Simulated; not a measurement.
`[O][AlH][F]` radical. The species carries charge 0 and has multiplicity 2.

Problem. What are the harmonic wavenumbers in cm⁻¹ at PBE0-D4/def2-TZVP (finite differences of forces, unscaled)? (Estimate.)

Solution. Computed: 219, 476, 598, 759, 905, 2011.

Problem. Is this a minimum?

Solution. Yes, all 6 modes are real.

Problem. Give the ideal-gas thermochemistry at 298.15 K and 1 bar (rigid rotor, harmonic oscillator; point group Cs, symmetry number 1).

Solution. Zero-point energy 29.7 kJ/mol; H(298) − E = 42.5 kJ/mol; entropy 277.4 J/(mol·K), of which translation 160.5, rotation 96.4, vibration 14.7, electronic 5.8; G(298) − E = -40.2 kJ/mol.

Problem. And at 400, 500, 600, 800 and 1000 K?

Solution. 
```csv
T (K),H − E (kJ/mol),S (J/mol/K),G − E (kJ/mol)
400,48.5,294.7,-69.4
500,54.9,309.1,-99.6
600,61.7,321.5,-131.2
800,76.1,342.1,-197.6
1000,91.1,358.9,-267.7
```

Problem. Rotational constants (cm⁻¹)?

Solution. 1.065, 0.2332, 0.1914.

Wall times of runs on this molecule (4 atoms): PBE0-D4/def2-TZVP relaxation, 24 s; PBE0-D4/def2-TZVP vibrational analysis, 32 s. They ran on 2 threads (processor not recorded). The program was a development build.
